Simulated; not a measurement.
A run for the program: R-CCSD(T)/aug-cc-pVDZ on CH2O2 (SMILES O=CO).

Input:
```yaml
crystal:
  periodic: [false, false, false]
  atoms:
    - {symbol: O, position_ang: [0.81213645, 0.88640196, 3.56206110]}
    - {symbol: C, position_ang: [0.00173729, 0.25227382, 4.19935512]}
    - {symbol: O, position_ang: [-0.65399710, -0.81543094, 3.77385373]}
    - {symbol: H, position_ang: [-0.28227712, 0.50576499, 5.22848937]}
    - {symbol: H, position_ang: [-0.36563109, -1.00671939, 2.83763486]}
basis:
  gaussian:
    orbitals: aug-cc-pVDZ
magnetization: {spin_polarized: false}
correlation: {method: ccsd_t, electrons: outside_noble_gas}
scf: {lower_state_search: off}
```

Task: Give the final energy of this run.

Result: -189.3545 hartree (reference determinant -188.7952, T1 diagnostic 0.018).

Task: How many basis functions does it have, and what does it roughly cost on one machine?

Result: 87 functions; about 6 core-seconds (a rough figure).
